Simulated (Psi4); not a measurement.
# MP2/6-311+G(d,p) (ZORA, density fitting, density fitting for correlation) run of PH3S (SMILES [PH3]=S)

What is the energy change on altering one bond length of PH3S at MP2/6-311+G** (ZORA, density fitting, density fitting for correlation)? 

The calculation is run with Psi4 1.11.

2 further runs of the same task are left out: 2 set aside as unsound or not needed.

## (1) The molecule

PH3S has 5 atoms, charge 0, and is taken as a singlet. As SMILES, `[PH3]=S`. The coordinates come from a GFN2-xTB relaxation.

Bond lengths: P1–S2 1.914 Å, P1–H3 1.394 Å, P1–H4 1.394 Å, P1–H5 1.394 Å. Angles: S2–P1–H3 118.2°, S2–P1–H4 118.2°, S2–P1–H5 118.2°, H3–P1–H4 99.6°, H3–P1–H5 99.4°, H4–P1–H5 99.4°.

## (2) A single-point energy at MP2/6-311+G(d,p) (ZORA, density fitting, density fitting for correlation)

File h3ps_ase.py:

```python
import numpy as np
from ase.calculators.psi4 import Psi4
from ase import Atoms

a = Atoms(['P', 'S', 'H', 'H', 'H'], positions=[
    [0.007920, -0.006600, 0.007660],
    [1.261690, -0.941140, 1.111260],
    [-1.166840, 0.461930, 0.594540],
    [-0.532470, -0.676580, -1.089190],
    [0.429710, 1.162380, -0.624270],
])
calc = Psi4(atoms=a, method='mp2', basis='6-311+G**', memory='1600MB', num_threads=1, charge=0, multiplicity=1, label='psi4-calc')
calc.psi4.set_options({'scf_type': 'disk_df', 'freeze_core': True, 'mp2_type': 'df', 'relativistic': 'zora'})
a.calc = calc

print(f'energy: {a.get_potential_energy():.6f} eV')
```

Launch:

```console
$ python h3ps_ase.py
```

psi4-calc.dat:

```text
[...]
  Running in c1 symmetry.
[...]
  Nuclear repulsion =   93.089271308523081
[...]
  Multiplicity = 1
[...]
  Nalpha       = 17
  Nbeta        = 17
[...]
    Number of basis functions: 78
[...]
   @DF-RHF iter   1:  -742.83741018158730   -8.89671e-02   5.40217e-03 ADIIS/DIIS
[...]
   @DF-RHF iter  11:  -742.91966363640245   -2.50111e-12   2.41222e-09 DIIS
[...]
    Orbital Energies [Eh]
    ---------------------
    Doubly Occupied:
       1A    -92.479072     2A    -80.476752     3A     -8.966569
       4A     -7.621390     5A     -6.598466     6A     -6.594483
       7A     -6.594483     8A     -5.478912     9A     -5.478731
      10A     -5.478728    11A     -1.019830    12A     -0.832727
      13A     -0.604531    14A     -0.604229    15A     -0.504400
      16A     -0.349803    17A     -0.349770
[...]
  @DF-RHF Final Energy:  -742.91966363640245
   => Energetics <=
    Nuclear Repulsion Energy =             93.0892713085230810
    One-Electron Energy =               -1211.9521233856312392
    Two-Electron Energy =                 375.9431884407056828
    Total Energy =                       -742.9196636364024471
[...]
 Multipole Moments:
 ------------------------------------------------------------------------------------
     Multipole            Electronic (a.u.)      Nuclear  (a.u.)        Total (a.u.)
 ------------------------------------------------------------------------------------
 L = 1.  Multiply by 2.5417464519 to convert [e a0] to [Debye]
 Dipole X            :          1.1082019           -2.3073834           -1.1991815
 Dipole Y            :         -0.8298895            1.7230471            0.8931576
 Dipole Z            :          0.9791933           -2.0341520           -1.0549587
 Magnitude           :                                                    1.8299465
[...]
```

Standard output:

```text
energy: -20222.905302 eV
```

Run time: 14 s. Hardware: 1 thread of AMD EPYC 7B13 (Zen 3), shared host; peak memory 0.39 GiB.

## (3) The distorted shape

File calc.dat:

```
memory 1.6 GB

molecule m {
  P     -0.413878    -1.175602     0.639602
  S      0.839892    -2.110142     1.743202
  H     -1.588638    -0.707072     1.226482
  H     -0.954268    -1.845582    -0.457248
  H      0.429710     1.162380    -0.624270
  symmetry c1
}

set {
  basis        6-311+G**
  scf_type     disk_df
  freeze_core  true
  mp2_type     df
  relativistic zora
}

energy('mp2')
```

Launch:

```console
$ psi4 calc.dat calc.out -n 1
```

calc.out:

```text
[...]
  Running in c1 symmetry.
[...]
  Nuclear repulsion =   89.180065648483975
[...]
  Multiplicity = 1
[...]
  Nalpha       = 17
  Nbeta        = 17
[...]
    Number of basis functions: 78
[...]
   @DF-RHF iter   1:  -742.65201072024604   -2.65762e-01   5.33362e-03 ADIIS/DIIS
[...]
   @DF-RHF iter  13:  -742.75204957943618   -8.41283e-12   5.29696e-09 DIIS
[...]
    Orbital Energies [Eh]
    ---------------------
    Doubly Occupied:
       1A    -92.534449     2A    -80.513713     3A     -9.020294
       4A     -7.655090     5A     -6.651552     6A     -6.648344
       7A     -6.647675     8A     -5.512280     9A     -5.511513
      10A     -5.511454    11A     -1.039484    12A     -0.831216
      13A     -0.621887    14A     -0.544701    15A     -0.453034
      16A     -0.388304    17A     -0.314267
[...]
  @DF-RHF Final Energy:  -742.75204957943618
   => Energetics <=
    Nuclear Repulsion Energy =             89.1800656484839749
    One-Electron Energy =               -1203.0657158954359147
    Two-Electron Energy =                 371.1336006675157364
    Total Energy =                       -742.7520495794360613
[...]
 Multipole Moments:
 ------------------------------------------------------------------------------------
     Multipole            Electronic (a.u.)      Nuclear  (a.u.)        Total (a.u.)
 ------------------------------------------------------------------------------------
 L = 1.  Multiply by 2.5417464519 to convert [e a0] to [Debye]
 Dipole X            :          0.7137724           -1.9243247           -1.2105522
 Dipole Y            :         -3.1066342            2.7846842           -0.3219500
 Dipole Z            :          2.3703823           -2.6080544           -0.2376720
 Magnitude           :                                                    1.2749810
[...]
```

Run time: 13 s. Hardware: 1 thread of AMD EPYC 7B13 (Zen 3), shared host; peak memory 0.35 GiB.

## (4) What came out

Level: MP2/6-311+G** (ZORA, density fitting, density fitting for correlation), 10 core orbitals frozen.

| quantity | value |
| --- | --- |
| first shape: total energy | -743.17807 Eh |
| first shape: HOMO energy (Hartree–Fock orbitals) | -9.52 eV |
| first shape: LUMO energy (Hartree–Fock orbitals) | 1.13 eV |
| first shape: HOMO–LUMO gap (Hartree–Fock orbitals) | 10.64 eV |
| first shape: correlation energy (10 core orbitals frozen) | -258.4 mEh |
| distorted shape: total energy | -743.04100 Eh |
| distorted shape: HOMO energy (Hartree–Fock orbitals) | -8.55 eV |
| distorted shape: LUMO energy (Hartree–Fock orbitals) | -1.59 eV |
| distorted shape: HOMO–LUMO gap (Hartree–Fock orbitals) | 6.96 eV |
| distorted shape: correlation energy (10 core orbitals frozen) | -289.0 mEh |
| energy change with the P1–H5 bond stretched from 1.394 to 2.788 Å | 3.730 eV |

In words: One bond (distorted shape) is far stretched, which a spin-restricted single reference describes badly; perturbation theory on it can break down and give far too much correlation. With the P1–H5 bond stretched from 1.394 to 2.788 Å the energy rises by 3.73 eV (360 kJ/mol). The first shape isn't relaxed at this level, so the change isn't measured from a minimum. A restricted reference can't describe the breaking bond well at this length.
